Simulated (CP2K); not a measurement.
# CH8Si2 (SMILES [SiH3]C[SiH3]) at GFN1-xTB

What is the energy change on altering one bond length of CH8Si2 at GFN1-xTB? 

The calculation is run with CP2K 2026.2.

7 further runs of the same task are left out: 2 that didn't finish, 5 set aside as unsound or not needed.

## 1. The structure to begin with

CH8Si2 has 11 atoms, charge 0, and is taken as a singlet. SMILES: `[SiH3]C[SiH3]`. The shape is that of a PBE0-D4/def2-TZVP optimisation.

Bond lengths: Si1–C2 1.872 Å, C2–Si3 1.872 Å, Si1–H4 1.488 Å, Si1–H5 1.487 Å, Si1–H6 1.487 Å, C2–H7 1.095 Å, C2–H8 1.095 Å, Si3–H9 1.487 Å, Si3–H10 1.487 Å, Si3–H11 1.488 Å. Some angles: Si1–C2–Si3 114.4°, Si1–C2–H7 108.8°, Si1–C2–H8 108.8°, Si3–C2–H7 108.8°, Si3–C2–H8 108.8°, C2–Si1–H4 111.1°, C2–Si1–H5 110.2°, C2–Si1–H6 110.2°, C2–Si3–H9 110.2°, C2–Si3–H10 110.2°.

## 2. A single-point energy at GFN1-xTB

Contents of qs.inp:

```
&FORCE_EVAL
 METHOD QS
 &DFT
  &QS
   METHOD XTB
   EPS_DEFAULT 1.0E-10
   &XTB
    GFN_TYPE 1
    CHECK_ATOMIC_CHARGES F
   &END XTB
  &END QS
  ! isolated system
  &POISSON
   PERIODIC NONE
   POISSON_SOLVER ANALYTIC
  &END POISSON
  &SCF
   SCF_GUESS ATOMIC
   EPS_SCF 1.0E-06
   MAX_SCF 100
   ADDED_MOS 8
   &DIAGONALIZATION
    ALGORITHM STANDARD
   &END DIAGONALIZATION
   &MIXING
    METHOD BROYDEN_MIXING
    ALPHA 0.2
    NBUFFER 8
   &END MIXING
  &END SCF
  ! extra output
  &PRINT
   &MOMENTS
    PERIODIC F
    REFERENCE COM
    MAX_MOMENT 1
   &END MOMENTS
   &MO ON
    ENERGIES T
    OCCUPATION_NUMBERS T
    NDIGITS 6
    &EACH
     QS_SCF 0
    &END EACH
    ADD_LAST NUMERIC
   &END MO
   &HIRSHFELD OFF
   &END HIRSHFELD
  &END PRINT
 &END DFT
 ! atoms, cell and kinds
 &SUBSYS
  &CELL
   ABC 16.7 16.1 15.4
   PERIODIC NONE
  &END CELL
  &COORD
   Si    -1.158980     1.034720    -0.344660
   C     -0.286340    -0.621440    -0.365590
   Si     1.335180    -0.652340     0.569590
   H     -2.435800     0.976800    -1.106490
   H     -0.293510     2.078920    -0.955560
   H     -1.463790     1.436810     1.054620
   H     -0.954100    -1.377620     0.060730
   H     -0.099440    -0.908830    -1.405770
   H      1.110650    -0.304370     1.998260
   H      2.282060     0.336720    -0.011600
   H      1.964060    -1.999380     0.506460
  &END COORD
  &TOPOLOGY
   &CENTER_COORDINATES
   &END CENTER_COORDINATES
  &END TOPOLOGY
 &END SUBSYS
&END FORCE_EVAL

&GLOBAL
 PROJECT_NAME qs
 RUN_TYPE ENERGY
 PRINT_LEVEL MEDIUM
&END GLOBAL
```

Started as:

```bash
$ OMP_NUM_THREADS=1 cp2k.psmp qs.inp > qs.out
```

Standard output:

```text
CP2K| version string:                                       CP2K version 2026.2
[...]
 GLOBAL| Method name                                                        CP2K
[...]
 GLOBAL| Run type                                                         ENERGY
[...]
                             - Atoms:                                         11
[...]
                             - Spherical basis functions:                     38
[...]
 Number of electrons:                                                         20
[...]
     1 NoMix/Diag. 0.20E+00    0.0     0.24899983       -10.1226106962 -1.01E+01
[...]
    54 Broy./Diag. 0.20E+00    0.0     0.00000046       -10.1386889203  3.20E-07
  *** SCF run converged in    54 steps ***
[...]
 TB_DIPOLE| Moment [Debye]         -0.26963088      -0.58537302      -0.34427992
 TB_DIPOLE| Derivative [a.u.]       0.00000000       0.00000000       0.00000000
[...]
 ENERGY| Total FORCE_EVAL ( QS ) energy [hartree]            -10.138688920328399
[...]
```

It took 0.29 s on 1 thread of Arm Neoverse V2, shared host.

## 3. The distorted shape at the same level

Contents of gas.inp:

```
&global
  project gas
  run_type ENERGY
  print_level MEDIUM
&end global
&force_eval
  method QUICKSTEP
  &dft
    ! Quickstep
    &qs
      method XTB
      eps_default 1.0E-10
      &xtb
        gfn_type 1
        check_atomic_charges F
      &end xtb
    &end qs
    &poisson
      periodic NONE
      poisson_solver ANALYTIC
    &end poisson
    &scf
      scf_guess ATOMIC
      eps_scf 1.0E-06
      max_scf 100
      added_mos 8
      &diagonalization
        algorithm STANDARD
      &end diagonalization
      &mixing
        method BROYDEN_MIXING
        alpha 0.2
        nbuffer 8
      &end mixing
    &end scf
    ! extra output
    &print
      &moments
        periodic F
        reference COM
        max_moment 1
      &end moments
      &mo ON
        energies T
        occupation_numbers T
        ndigits 6
        &each
          qs_scf 0
        &end each
        add_last NUMERIC
      &end mo
      &hirshfeld OFF
      &end hirshfeld
    &end print
  &end dft
  ! structure
  &subsys
    ! vacuum box
    &cell
      abc 16.7 16.1 16.1
      periodic NONE
    &end cell
    &coord
      Si    -0.793215     0.552222    -2.023762
      C      0.079425    -1.103938    -2.044692
      Si     1.700945    -1.134838    -1.109512
      H     -2.070035     0.494302    -2.785592
      H      0.072255     1.596422    -2.634662
      H     -1.463790     1.436810     1.054620
      H     -0.588335    -1.860118    -1.618372
      H      0.266325    -1.391328    -3.084872
      H      1.476415    -0.786868     0.319158
      H      2.647825    -0.145778    -1.690702
      H      2.329825    -2.481878    -1.172642
    &end coord
    &topology
      &center_coordinates
      &end center_coordinates
    &end topology
  &end subsys
&end force_eval
```

Started as:

```bash
$ OMP_NUM_THREADS=1 cp2k.psmp -i gas.inp -o gas.out
```

Standard output:

```text
CP2K| version string:                                       CP2K version 2026.2
[...]
 GLOBAL| Method name                                                        CP2K
[...]
 GLOBAL| Run type                                                         ENERGY
[...]
 GENERATE| WARNING:: No connections detected for Hydrogen - Atom Nr:         6 !
 GENERATE|  Preliminary Number of Bonds generated:                             0
 GENERATE|  Achieved consistency in connectivity generation.
[...]
                             - Atoms:                                         11
[...]
                             - Spherical basis functions:                     38
[...]
 Number of electrons:                                                         20
[...]
     1 NoMix/Diag. 0.20E+00    0.0     1.80978418        -9.7975210925 -9.80E+00
[...]
    75 Broy./Diag. 0.20E+00    0.0     0.00000078        -9.9654657445 -1.49E-07
  *** SCF run converged in    75 steps ***
[...]
 TB_DIPOLE| Moment [Debye]          0.38021245      -1.36994939      -2.69403951
 TB_DIPOLE| Derivative [a.u.]       0.00000000       0.00000000       0.00000000
[...]
 ENERGY| Total FORCE_EVAL ( QS ) energy [hartree]             -9.965465744464048
[...]
```

Run time: 0.38 s. Hardware: 1 thread of Arm Neoverse V2, shared host.

## 4. What came out

At GFN1-xTB:

| quantity | value |
| --- | --- |
| first shape: total energy | -10.13869 Eh |
| first shape: dipole moment (from atomic charges alone) | 0.73 D |
| first shape: HOMO energy | -12.00 eV |
| first shape: LUMO energy | -5.74 eV |
| first shape: HOMO–LUMO gap | 6.27 eV |
| first shape: dispersion energy | -9.21 kJ/mol |
| distorted shape: total energy | -9.96547 Eh |
| distorted shape: dipole moment (from atomic charges alone) | 3.05 D |
| distorted shape: HOMO energy | -9.82 eV |
| distorted shape: LUMO energy | -8.52 eV |
| distorted shape: HOMO–LUMO gap | 1.30 eV |
| distorted shape: dispersion energy | -9.73 kJ/mol |
| energy change with the Si1–H6 bond stretched from 1.487 to 3.272 Å | 4.714 eV |

One bond (distorted shape) is far stretched, which a spin-restricted single reference describes badly. With the Si1–H6 bond stretched from 1.487 to 3.272 Å the energy rises by 4.71 eV (109 kcal/mol). The first shape isn't relaxed at this level, so the change isn't measured from a minimum. A restricted reference can't describe the breaking bond well at this length. The dipole (first shape) comes from point charges on the atoms alone, without atomic dipoles, so it is partial. The dipole (distorted shape) comes from point charges on the atoms alone, without atomic dipoles, so it is partial.
